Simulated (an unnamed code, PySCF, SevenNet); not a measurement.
Bulk modulus B0 of rock-salt MgSe at several levels of theory

No measured value is used here.

```
level (code)           value (GPa)  cell (Å³/atom)
---------------------  -----------  --------------
SevenNet-l3i5                 64.9           20.89
LDA (unnamed code)                  69.1           19.59
PBE (unnamed code)                   ___           20.89
PBE-D3(BJ) (unnamed code)           67.1           19.94
rVV10 (unnamed code)                60.0           21.14
r²SCAN (unnamed code)                ___           20.48
LC-ωPBE (unnamed code)              72.9           19.95
r²SCAN0 (unnamed code)              68.9           20.26
r²SCANh (unnamed code)              67.3           20.39
Hartree–Fock (unnamed code)          ___           21.63
MP2 (PySCF)               73.3 ± 2           19.97
```

Question: Some entries are withheld; supply them.

Answer: 
- PBE (unnamed code), value (GPa): 60.6
- r²SCAN (unnamed code), value (GPa): 66.2
- Hartree–Fock (unnamed code), value (GPa): 63.1

A ± on a computed value is a rough bar: the spread of its extrapolation, a floor set from checks against published values, or a statistical error. Each level is taken at its own relaxed cell. Cutoffs and k meshes differ between the levels. The unnamed code's density-functional and Hartree–Fock values are scalar-relativistic unless marked +SOC, with PAW data made under PBE.

Machine-learned potentials (SevenNet-l3i5) are trained on DFT data: a solid inside that data is no test of them.
